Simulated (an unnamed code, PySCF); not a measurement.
Species: trifluoromethane, CHF3, charge 0, multiplicity 1. 
Geometry from a B3LYP-D3(BJ)/def2-TZVP (unnamed code) optimisation:
SMILES: FC(F)F
```xyz
5

C      0.0005     0.0013     0.3394
H      0.0023     0.0053     1.4297
F      0.0060     1.2554    -0.1331
F      1.0843    -0.6338    -0.1277
F     -1.0909    -0.6231    -0.1243
```


Quantity: enthalpy of formation at 298 K (from the atomisation energy, B3LYP-D3(BJ)/def2-TZVP harmonic zero-point and thermal terms from PySCF, and the atoms' enthalpies of formation in the G2/97 table; no spin-orbit terms, and no core term in the frozen-core levels), in kcal/mol. Correlated levels leave the core frozen unless marked. UHF or UKS for open shells. No spin-orbit coupling. No relativistic terms. The coupled-cluster limit lacks core correlation, which all-electron functionals hold. CBS(X,Y): correlation extrapolated as X^-3; Hartree-Fock from the larger set. The bracket is a focal-point correction in the basis named.

Measured: -166.3 kcal/mol (Active Thermochemical Tables 1.112 (ions: stationary electron), as tabulated in the package chemicals); it holds spin-orbit and relativistic effects, which these rows lack, and core correlation, which the frozen-core levels lack.

| level | program | enthalpy of formation at 298 K (kcal/mol) | error against measurement |
|---|---|---|---|
| HF/cc-pVQZ | unnamed code | -21.4 | 144.9 |
| SVWN5/def2-TZVPD | unnamed code | -267.4 | -101.1 |
| BLYP-D3(BJ)/def2-TZVPD | unnamed code + dftd3 | -169.3 | -3.0 |
| BLYP-D4/def2-TZVPD | unnamed code + dftd4 | -169.8 | -3.5 |
| TPSS-D4/def2-TZVPD | PySCF + dftd4 | -170.6 | -4.3 |
| M06-L-D4/def2-TZVPD | PySCF + dftd4 | -162.7 | 3.6 |
| M06-L/def2-TZVPD | PySCF | -162.6 | 3.7 |
| PBE0/6-31G* | unnamed code | -172.8 | -6.5 |
| PBE0-D4/def2-TZVPD | unnamed code + dftd4 | -167.8 | -1.5 |
| BHLYP/def2-TZVPD | unnamed code | -135.6 | 30.7 |
| r2SCANh-D4/def2-TZVPD | unnamed code + dftd4 | -163.1 | 3.2 |
| r2SCAN0/def2-TZVPD | unnamed code | -153.1 | 13.2 |
| M06-2X/def2-TZVPD | PySCF | -169.5 | -3.2 |
| MN15-D3(BJ)/def2-TZVPD | PySCF + dftd3 | -176.3 | -10.0 |
| B2PLYP-D3(BJ)/def2-TZVPD | unnamed code + dftd3 | -162.4 | 3.9 |
| PBE-QIDH/def2-TZVPD | unnamed code | -162.6 | 3.7 |
| MP2/6-31G* | unnamed code | -156.9 | 9.4 |
| MP2/aug-cc-pVTZ | unnamed code | -179.9 | -13.6 |
| CCSD/cc-pVQZ | unnamed code | -151.7 | 14.6 |
| RI-MP2/CBS(cc-pVTZ,cc-pVQZ)+[CCSD(T)-MP2]/cc-pVDZ | unnamed code | -170.2 | -3.9 |
| CCSD(T)/CBS(cc-pVTZ,cc-pVQZ) | unnamed code | -167.6 | -1.3 |
